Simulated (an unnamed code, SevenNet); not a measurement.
**Equilibrium volume per atom of 2H MoTe₂ at several levels of theory**

No measured value is used here.

```csv
level (code),value (Å³/atom)
SevenNet-l3i5,27.86
LDA (unnamed code),(withheld)
PBE (unnamed code),28.19
PBEsol+SOC (unnamed code),24.68
PBE-D3(BJ) (unnamed code),24.17
r²SCAN-D4 (unnamed code),25.88
PBE0-D4 (unnamed code),(withheld)
```

Q: Fill in the missing entries.

A: 
- LDA (unnamed code), value (Å³/atom): 23.97
- PBE0-D4 (unnamed code), value (Å³/atom): 23.73

LDA: LDA has no dispersion term either, though it tends to give short spacings of layers, chains or molecules. PBE: for a layered or molecular solid the relaxed cell lies over 5 % above the published volume, where the minimum can be shallow. PBE, PBEsol+SOC: the cell comes from a level without a dispersion term, which matters for the spacing of layers, chains or molecules. PBE0-D4: a distance lies near a switch of the dispersion term, which can move the cell. Cutoffs and k meshes differ between the levels. The unnamed code's density-functional and Hartree–Fock values are scalar-relativistic unless marked +SOC, with PAW data made under PBE.

Machine-learned potentials (SevenNet-l3i5) are trained on DFT data: a solid inside that data is no test of them.
